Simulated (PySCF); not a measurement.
PySCF input (CCSD(T)/cc-pVDZ):

```python
from pyscf import gto, scf, mp, cc as ccmod

mol = gto.M(
    atom='''
    S    -0.00000000   -0.00000000   -0.07925565
    H     0.00000000    0.00000000    1.26809037
    ''',
    basis='cc-pvdz',
    charge=0,
    spin=1,
    symmetry='C2v',
    verbose=4,
)

mf = scf.UHF(mol)
mf.conv_tol = 1e-10
mf.max_cycle = 100
mf.kernel()
mp2 = mp.MP2(mf, frozen=5).run()
cc = ccmod.CCSD(mf, frozen=5)
cc.max_cycle = 100
cc.kernel()
et = cc.ccsd_t()
print(f'E(CCSD(T)) = {cc.e_tot + et:.9f}')
```

End of the output:

```
Extra cycle  E= -398.088951196596  delta_E= -1.14e-13  |g|= 1.62e-07  |ddm|= 5.01e-07
converged SCF energy = -398.088951196596  <S^2> = 0.75886164  2S+1 = 2.0088421

******** <class 'pyscf.mp.ump2.UMP2'> ********
nocc = (np.int64(4), np.int64(3)), nmo = (18, 18)
frozen orbitals 5
E(UMP2) = -398.201093768208  E_corr = -0.112142571611507
E(SCS-UMP2) = -398.202034620842  E_corr = -0.113083424245784
E_corr(same-spin) = -0.0247934557938745
E_corr(oppo-spin) = -0.0873491158176326

******** <class 'pyscf.cc.uccsd.UCCSD'> ********
CC2 = 0
CCSD nocc = (np.int64(4), np.int64(3)), nmo = (18, 18)
frozen orbitals 5
max_cycle = 100
direct = 0
conv_tol = 1e-07
conv_tol_normt = 1e-06
diis_space = 6
diis_start_cycle = 0
diis_start_energy_diff = 1e+09
Init t2, MP2 energy = -0.112142571404472
Init E_corr(UCCSD) = -0.112142571404498
cycle = 1  E_corr(UCCSD) = -0.128345032941755  dE = -0.0162024615  norm(t1,t2) = 0.0420296
cycle = 2  E_corr(UCCSD) = -0.131844297056294  dE = -0.00349926411  norm(t1,t2) = 0.0144636
cycle = 3  E_corr(UCCSD) = -0.133561406852793  dE = -0.0017171098  norm(t1,t2) = 0.00612941
cycle = 4  E_corr(UCCSD) = -0.13352428560787  dE = 3.71212449e-05  norm(t1,t2) = 0.00105665
cycle = 5  E_corr(UCCSD) = -0.13352419742272  dE = 8.81851507e-08  norm(t1,t2) = 0.000318243
cycle = 6  E_corr(UCCSD) = -0.133527692585193  dE = -3.49516247e-06  norm(t1,t2) = 9.40233e-05
cycle = 7  E_corr(UCCSD) = -0.133527100228503  dE = 5.9235669e-07  norm(t1,t2) = 3.09286e-05
cycle = 8  E_corr(UCCSD) = -0.133527162215539  dE = -6.19870352e-08  norm(t1,t2) = 9.91675e-06
cycle = 9  E_corr(UCCSD) = -0.133527212079512  dE = -4.98639736e-08  norm(t1,t2) = 4.27141e-06
cycle = 10  E_corr(UCCSD) = -0.133527209529911  dE = 2.54960147e-09  norm(t1,t2) = 1.14281e-06
cycle = 11  E_corr(UCCSD) = -0.133527222679659  dE = -1.31497482e-08  norm(t1,t2) = 3.71665e-07
UCCSD converged
E(UCCSD) = -398.2224784192758  E_corr = -0.133527222679659
UCCSD(T) correction = -0.00221324792450041
E(CCSD(T)) = -398.224691667
```
